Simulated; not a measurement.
For HgO (Pnma, No. 62), PBEsol (PAW) gives:

```
Quantity                Value
---------------  ------------
bulk modulus B0      33.8 GPa
cohesive energy  2.34 eV/atom
band gap              1.29 eV
```

Question: What does r²SCAN (plane waves, PAW) give for the same quantities?

Answer: 
- bulk modulus: 36.1 GPa (increases by 6.8 %)
- cohesive energy: 2.05 eV/atom (shrinks by 0.29 eV/atom)
- band gap: 1.61 eV (increases by 0.32 eV)

Changes are worked out from the printed values.

Unless a cell is named, each level is at its own relaxed cell (PBEsol 16.45, r²SCAN 16.75 Å³/atom).

Levels without +SOC leave out spin–orbit coupling, which shifts energies and cells of such heavy elements.

Spin–orbit coupling is included only where a level's name says +SOC; with heavier elements it mostly lowers gaps and can invert bands. Density-functional gaps are differences of (generalised) Kohn–Sham levels.

Caveats: the bulk modulus is −V dP/dV from two relaxed cells at ±2 % in volume (PBEsol, r²SCAN). The program's density-functional and Hartree–Fock values are scalar-relativistic unless marked +SOC, with PAW data made under PBE.
